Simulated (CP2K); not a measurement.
**MNDO run of C4H5F (SMILES C=C/C=C/F)**

Aim: the energy difference between two shapes of C4H5F at MNDO, from 2 runs. 

Program for the calculation: CP2K 2026.2.

2 further runs of the same task are left out: 1 that didn't finish, 1 set aside as unsound or not needed.

## 1. Starting point

C4H5F: 10 atoms, total charge 0, spin state singlet. SMILES: `C=C/C=C/F`. Geometry: relaxed at PBE0-D4/def2-TZVP. This is one conformer, not always the lowest.

Bond lengths: C1–C2 1.332 Å, C2–C3 1.445 Å, C3–C4 1.327 Å, C4–F5 1.334 Å, C1–H6 1.085 Å, C1–H7 1.083 Å, C2–H8 1.088 Å, C3–H9 1.086 Å, C4–H10 1.085 Å. Some angles: C1–C2–C3 124.3°, C2–C3–C4 122.3°, C3–C4–F5 122.0°, C1–C2–H8 119.2°, C3–C2–H8 116.5°, C2–C1–H6 121.4°, C2–C1–H7 121.4°, C2–C3–H9 118.9°, C4–C3–H9 118.8°, C3–C4–H10 125.4°.

## 2. The energy at MNDO

molecule.xyz reads:

```xyz
10

C     -1.374500     1.241700    -0.081600
C     -0.153300     0.719800     0.022000
C      0.132900    -0.696200    -0.023700
C      1.366300    -1.173100     0.083700
F      1.624900    -2.481000     0.041400
H     -2.249200     0.612700    -0.210000
H     -1.536400     2.311400    -0.041100
H      0.698600     1.384100     0.150100
H     -0.689000    -1.394500    -0.150200
H      2.262700    -0.576000     0.212500
```

mol.inp reads:

```
&GLOBAL
  PROJECT mol
  RUN_TYPE ENERGY
  PRINT_LEVEL MEDIUM
&END GLOBAL

&FORCE_EVAL
  METHOD QUICKSTEP
  &DFT
    &QS
      METHOD MNDO
      EPS_DEFAULT 1.0E-10
      &SE
        &COULOMB
          CUTOFF [angstrom] 50
          RC_RANGE [angstrom] 0
        &END COULOMB
        &EXCHANGE
          CUTOFF [angstrom] 50
          RC_RANGE [angstrom] 0
        &END EXCHANGE
      &END SE
    &END QS
    &POISSON
      PERIODIC NONE
      POISSON_SOLVER ANALYTIC
    &END POISSON
    &SCF
      SCF_GUESS ATOMIC
      EPS_SCF 1.0E-07
      MAX_SCF 80
      ADDED_MOS 8
      &DIAGONALIZATION
        ALGORITHM STANDARD
      &END DIAGONALIZATION
      &MIXING
        METHOD DIRECT_P_MIXING
        ALPHA 0.4
      &END MIXING
    &END SCF
    &PRINT
      &MOMENTS
        PERIODIC F
        REFERENCE COM
        MAX_MOMENT 1
      &END MOMENTS
      &MO ON
        ENERGIES T
        OCCUPATION_NUMBERS T
        NDIGITS 6
        &EACH
          QS_SCF 0
        &END EACH
        ADD_LAST NUMERIC
      &END MO
      &HIRSHFELD OFF
      &END HIRSHFELD
    &END PRINT
  &END DFT
  &SUBSYS
    &CELL
      ABC 14.5 14.8 10.4
      PERIODIC NONE
    &END CELL
    &TOPOLOGY
      COORD_FILE_NAME molecule.xyz
      COORD_FILE_FORMAT XYZ
      &CENTER_COORDINATES
      &END CENTER_COORDINATES
    &END TOPOLOGY
  &END SUBSYS
&END FORCE_EVAL
```

The run is started by

```sh
$ OMP_NUM_THREADS=1 cp2k.psmp -i mol.inp > mol.out 2>&1
```

The program printed, cut to the lines that bear on the results:

```text
CP2K| version string:                                       CP2K version 2026.2
[...]
 GLOBAL| Method name                                                        CP2K
[...]
 GLOBAL| Run type                                                         ENERGY
[...]
                             - Atoms:                                         10
[...]
                             - Spherical basis functions:                     25
[...]
 Number of electrons:                                                         28
[...]
     1 P_Mix/Diag. 0.40E+00    0.0     0.91344278       -31.0911230788 -3.11E+01
[...]
    17 DIIS/Diag.  0.61E-07    0.0     0.00000006       -38.9837114418 -4.97E-14
  *** SCF run converged in    17 steps ***
  Core-core repulsion energy [eV]:                           1933.20816985171587
  Core Hamiltonian energy [eV]:                             -1699.63862185597668
  Two-electron integral energy [eV]:                        -2588.74056838431807
  Electronic energy [eV]:                                   -2994.00890604813594
  Total energy [eV]:                                        -1060.80073619641985
  Atomic reference energy [eV]:                              1059.97547950989656
  Heat of formation [kcal/mol]:                               -19.03087280098025
[...]
 SE_DIPOLE| Moment [Debye]          0.44610919      -1.78556946      -0.04789333
 SE_DIPOLE| Derivative [a.u.]       0.00000000       0.00000000       0.00000000
 ENERGY| Total FORCE_EVAL ( QS ) energy [hartree]            -38.983711441813760
[...]
```

Wall time 0.93 s (1 thread of Intel Xeon Platinum 8488C (Sapphire Rapids), shared host); peak memory 0.19 GiB.

## 3. The distorted shape, same level

molecule.xyz reads:

```xyz
10

C     -1.436844     1.330801    -0.131159
C     -0.068290     0.743412    -0.075816
C      0.167322    -0.564118    -0.022278
C      1.309245    -1.134376    -0.045126
F      1.562617    -2.541713     0.008421
H     -2.133103     0.690125    -0.374173
H     -1.495182     2.236060     0.025203
H      0.797922     1.362646     0.097354
H     -0.733678    -1.403472    -0.087331
H      2.289984    -0.579164     0.342082
```

job.inp reads:

```
&GLOBAL
 PROJECT job
 RUN_TYPE ENERGY
 PRINT_LEVEL MEDIUM
&END GLOBAL

&FORCE_EVAL
 METHOD QS
 &DFT
  &QS
   METHOD MNDO
   EPS_DEFAULT 1.0E-10
   &SE
    &COULOMB
     CUTOFF [angstrom] 50
     RC_RANGE [angstrom] 0
    &END COULOMB
    &EXCHANGE
     CUTOFF [angstrom] 50
     RC_RANGE [angstrom] 0
    &END EXCHANGE
   &END SE
  &END QS
  &POISSON
   PERIODIC NONE
   POISSON_SOLVER ANALYTIC
  &END POISSON
  &SCF
   SCF_GUESS ATOMIC
   EPS_SCF 1.0E-07
   MAX_SCF 80
   ADDED_MOS 8
   &DIAGONALIZATION
    ALGORITHM STANDARD
   &END DIAGONALIZATION
   &MIXING
    METHOD DIRECT_P_MIXING
    ALPHA 0.4
   &END MIXING
  &END SCF
  &PRINT
   &MOMENTS
    PERIODIC F
    REFERENCE COM
    MAX_MOMENT 1
   &END MOMENTS
   &MO ON
    ENERGIES T
    OCCUPATION_NUMBERS T
    NDIGITS 6
    &EACH
     QS_SCF 0
    &END EACH
    ADD_LAST NUMERIC
   &END MO
   &HIRSHFELD OFF
   &END HIRSHFELD
  &END PRINT
 &END DFT
 &SUBSYS
  &CELL
   ABC 14.4 14.8 10.7
   PERIODIC NONE
  &END CELL
  &TOPOLOGY
   COORD_FILE_NAME molecule.xyz
   COORD_FILE_FORMAT XYZ
   &CENTER_COORDINATES
   &END CENTER_COORDINATES
  &END TOPOLOGY
 &END SUBSYS
&END FORCE_EVAL
```

The run is started by

```sh
$ OMP_NUM_THREADS=1 cp2k.psmp job.inp > job.out
```

The program printed, cut to the lines that bear on the results:

```text
CP2K| version string:                                       CP2K version 2026.2
[...]
 GLOBAL| Method name                                                        CP2K
[...]
 GLOBAL| Run type                                                         ENERGY
[...]
                             - Atoms:                                         10
[...]
                             - Spherical basis functions:                     25
[...]
 Number of electrons:                                                         28
[...]
     1 P_Mix/Diag. 0.40E+00    0.0     0.84873120       -31.0947869219 -3.11E+01
[...]
    20 DIIS/Diag.  0.46E-07    0.0     0.00000005       -38.8633616101 -3.55E-14
  *** SCF run converged in    20 steps ***
  Core-core repulsion energy [eV]:                           1918.53375807411112
  Core Hamiltonian energy [eV]:                             -1698.98025133270676
  Two-electron integral energy [eV]:                        -2554.15871493900477
  Electronic energy [eV]:                                   -2976.05960880220891
  Total energy [eV]:                                        -1057.52585072809779
  Atomic reference energy [eV]:                              1059.97547950989656
  Heat of formation [kcal/mol]:                                56.48978616874079
[...]
 SE_DIPOLE| Moment [Debye]          0.93480058      -2.29052366      -0.12137049
 SE_DIPOLE| Derivative [a.u.]       0.00000000       0.00000000       0.00000000
 ENERGY| Total FORCE_EVAL ( QS ) energy [hartree]            -38.863361610082102
[...]
```

Wall time 0.9 s (1 thread of Intel Xeon Platinum 8488C (Sapphire Rapids), shared host); peak memory 0.19 GiB.

## 4. Results

Level: MNDO.

| quantity | value |
| --- | --- |
| first shape: total energy | -38.98371 Eh |
| first shape: dipole moment | 1.84 D |
| first shape: HOMO energy | -9.36 eV |
| first shape: LUMO energy | 0.01 eV |
| first shape: HOMO–LUMO gap | 9.36 eV |
| first shape: heat of formation | -19.0 kcal/mol |
| distorted shape: total energy | -38.86336 Eh |
| distorted shape: dipole moment | 2.48 D |
| distorted shape: HOMO energy | -8.90 eV |
| distorted shape: LUMO energy | -0.67 eV |
| distorted shape: HOMO–LUMO gap | 8.23 eV |
| distorted shape: heat of formation | 56.5 kcal/mol |
| energy change with the atoms displaced | 3.275 eV |

With the atoms displaced the energy rises by 3.27 eV (316 kJ/mol). The first shape isn't relaxed at this level, so the change isn't measured from a minimum.
